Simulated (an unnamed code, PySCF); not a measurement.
Enthalpy of formation at 298 K: 9 cases among radicals of organics with oxygen, in kcal/mol, species as SMILES. Set-up: 6-311+G** with 5d; non-relativistic; no spin-orbit coupling; 6-31G* and kin with 6d, 5d where marked; dispersion terms only where a functional's name holds one; UHF or UKS for open shells; valence correlation only; LANL2DZ all-electron up to Ne. Basis-set limits of correlation are two-point, X^-3; Hartree-Fock from the larger set. [CCSD(T)-MP2]/basis is that difference in the basis named. Ab initio and DFT rows: single points at B3LYP-D3(BJ) geometries (unnamed code), with unscaled harmonic terms from B3LYP/6-31G* (unnamed code) at its own minima, enthalpies of formation by atomisation with measured atoms.

Coupled cluster (unnamed code) is a level with limits of its own, used here on species with T1 under 0.025 (0.045 for open shells) and stable references: (a) RI-MP2/CBS(cc-pVTZ,cc-pVQZ)+[CCSD(T)-MP2]/cc-pVDZ; (b) RI-MP2/CBS(cc-pVTZ,cc-pVQZ)+[CCSD(T)-MP2]/cc-pVTZ; (c) CCSD(T)/CBS(cc-pVTZ,cc-pVQZ).

```
species      atoms  coupled cluster  difference of B3LYP/6-31G* (unnamed code)  difference of PBE/LANL2DZ (unnamed code)  difference of PBE/6-31G* (unnamed code)  difference of M06-2X/6-311+G** (PySCF)  difference of PBE/def2-TZVPD (unnamed code)  difference of wB97X-V/def2-TZVPD (unnamed code)
-----------  -----  ---------------  -----------------------------------  ----------------------------------  ---------------------------------  --------------------------------------  -------------------------------------  -----------------------------------------
O(C)[C]=O        7        -37.2 (b)                                 -0.2                                20.6                              -34.2                                     4.5                                  -30.7                                       -2.4
C[CH]OC         11         -9.6 (a)                                  1.3                                 8.2                              -24.4                                     6.7                                  -19.6                                       -0.2
[CH2]C(C)O      11        -15.1 (a)                                  9.8                                11.7                              -15.7                                     7.6                                  -15.9                                        2.4
[CH2]OCC        11         -8.4 (a)                                  2.4                                 8.7                              -23.1                                     7.0                                  -18.5                                        0.1
O[CH]C(C)C      14        -21.4 (c)                                  6.8                                 7.5                              -26.9                                     5.5                                  -24.1                                       -2.1
CC(C[O])C       14        -11.9 (c)                                 -1.3                                -0.5                              -33.9                                     4.1                                  -25.3                                       -4.9
[C](C)(C)OC     14        -13.9 (c)                                 -0.9                                 3.7                              -34.3                                     4.4                                  -26.6                                       -3.8
[CH2]C(C)OC     14         -7.0 (c)                                  1.1                                 6.1                              -31.1                                     4.4                                  -23.5                                       -2.3
[C](CO)(C)C     14        -19.0 (c)                                  6.0                                 6.9                              -27.5                                     5.3                                  -25.2                                       -2.1
```

| level | cases | mean signed difference | mean absolute difference | median absolute difference | largest absolute difference |
|---|---|---|---|---|---|
| B3LYP/6-31G* (unnamed code) | 9 | 2.78 | 3.31 | 1.30 | 9.8 |
| PBE/LANL2DZ (unnamed code) | 9 | 8.10 | 8.21 | 7.50 | 20.6 |
| PBE/6-31G* (unnamed code) | 9 | -27.90 | 27.90 | 27.50 | 34.3 |
| M06-2X/6-311+G** (PySCF) | 9 | 5.50 | 5.50 | 5.30 | 7.6 |
| PBE/def2-TZVPD (unnamed code) | 9 | -23.27 | 23.27 | 24.10 | 30.7 |
| wB97X-V/def2-TZVPD (unnamed code) | 9 | -1.70 | 2.26 | 2.30 | 4.9 |

B3LYP/6-31G* lies above in 6 of 9 cases and within 2 kcal/mol in 5; mean signed difference 2.78 kcal/mol, mean absolute 3.31 kcal/mol (3.43 over the 4 cases of up to 11 atoms, 3.22 over the larger). These figures hold for the species listed.

How the rows were picked: cases drawn at random among the computed members of the class with clean coupled-cluster diagnostics. The batch they came from held 28 cases of this property in the class: 5 with a tabulated value, 19 with clean coupled cluster alone, 4 with neither, which enter no statistics. The levels are drawn from those run on every case listed, the commonest habits more often. No case is left out for the size of its miss. Left out are saddle points of the reference geometry, anions that the best level run finds unbound, excited spin states, species near biochemistry, 298 K rows of species without real B3LYP wavenumbers, cases with under five habitual levels, runs that failed or that the program found above a lower state of the same kind, table entries that another table contradicts, and a share of species set aside by lot.
